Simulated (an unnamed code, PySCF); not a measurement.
Molecule: CH7ClNSi2, charge 0, multiplicity 2. It need not be the lowest isomer of its formula. SMILES: N([SiH3])[Si@@H](Cl)[CH2]
Coordinates optimised at B3LYP-D3(BJ)/def2-TZVP (unnamed code):
```xyz
12

Si     0.7690     0.3602    -0.4685
C      1.7277    -1.1730    -0.1812
Cl     0.8290     1.4432     1.3120
N     -0.8308    -0.0041    -0.9667
Si    -1.9229    -1.1815    -0.3054
H      1.3566     1.2524    -1.4892
H      1.5975    -2.0565    -0.7961
H      2.4847    -1.2505     0.5895
H     -1.2440     0.6835    -1.5835
H     -1.1277    -2.0595     0.5787
H     -2.5403    -1.9843    -1.3880
H     -3.0172    -0.5549     0.4739
```
Charge 0, spin multiplicity 2.


Wanted: enthalpy of formation at 298 K (from the atomisation energy, B3LYP-D3(BJ)/def2-TZVP harmonic zero-point and thermal terms from PySCF, and the atoms' enthalpies of formation in the G2/97 table, which holds older values for B and Si; no spin-orbit terms, and no core term in the frozen-core levels), in eV. Valence correlation only, unless marked. UHF or UKS for open shells. No spin-orbit coupling. Non-relativistic. The coupled-cluster limit lacks core correlation, which all-electron functionals hold. CBS marks a two-point X^-3 extrapolation of the correlation energy; Hartree-Fock from the larger set. The bracket is a focal-point correction in the basis named.

```json
[
 {"level": "PBE0-D4/def2-TZVPD", "program": "unnamed code + dftd4", "enthalpy of formation at 298 K (eV)": "-1.15"},
 {"level": "r2SCANh/def2-TZVPD", "program": "unnamed code", "enthalpy of formation at 298 K (eV)": "-1.17"},
 {"level": "MP2/6-31G", "program": "unnamed code", "enthalpy of formation at 298 K (eV)": "8.34"},
 {"level": "RI-MP2/cc-pV(T+d)Z", "program": "unnamed code", "enthalpy of formation at 298 K (eV)": "-0.40"},
 {"level": "SCS-MP2/6-31G", "program": "unnamed code", "enthalpy of formation at 298 K (eV)": "8.16"},
 {"level": "CCSD(T)/6-31G", "program": "unnamed code", "enthalpy of formation at 298 K (eV)": "7.98"},
 {"level": "CCSD(T)/6-31G*", "program": "unnamed code", "enthalpy of formation at 298 K (eV)": "3.76"},
 {"level": "CCSD(T)/cc-pV(Q+d)Z", "program": "unnamed code", "enthalpy of formation at 298 K (eV)": "-0.93"},
 {"level": "RI-MP2/CBS(cc-pV(T+d)Z,cc-pV(Q+d)Z)+[CCSD(T)-MP2]/cc-pV(T+d)Z", "program": "unnamed code", "enthalpy of formation at 298 K (eV)": "-1.41"},
 {"level": "CCSD(T)/CBS(cc-pV(T+d)Z,cc-pV(Q+d)Z)", "program": "unnamed code", "enthalpy of formation at 298 K (eV)": "-1.45"}
]
```
